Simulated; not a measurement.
The C1–S2 bond of CS is stretched (multiplicity 1).


Cores are frozen in the correlated methods.

Programs: an electronic-structure code (Gaussian basis) for Hartree–Fock, density functionals and correlated methods. Values without a source in brackets are computed.

Natural occupations of CASSCF(10,8)/cc-pV(T+d)Z:

```tsv
R (Å)	occupations
1.532	1.996 1.978 1.971 1.940 1.940 0.072 0.072 0.031
2.681	1.999 1.957 1.717 1.623 1.623 0.394 0.394 0.294
6.128	2.000 2.000 1.954 1.000 1.000 1.000 1.000 0.046
```

**Question.** Count the electrons that have left the 5 most occupied orbitals, and the effectively unpaired electrons Σ min(n, 2 − n).

**Answer.** 
- R = 1.532 Å: 0.17 electrons in the weakly occupied orbitals, 0.35 unpaired
- R = 2.681 Å: 1.08 electrons in the weakly occupied orbitals, 2.16 unpaired
- R = 6.128 Å: 2.05 electrons in the weakly occupied orbitals, 4.09 unpaired
Each bonding pair that breaks into one electron on either fragment adds two; pairs that stay whole add only the little that their own correlation moves into empty orbitals.

The program is an electronic-structure code.
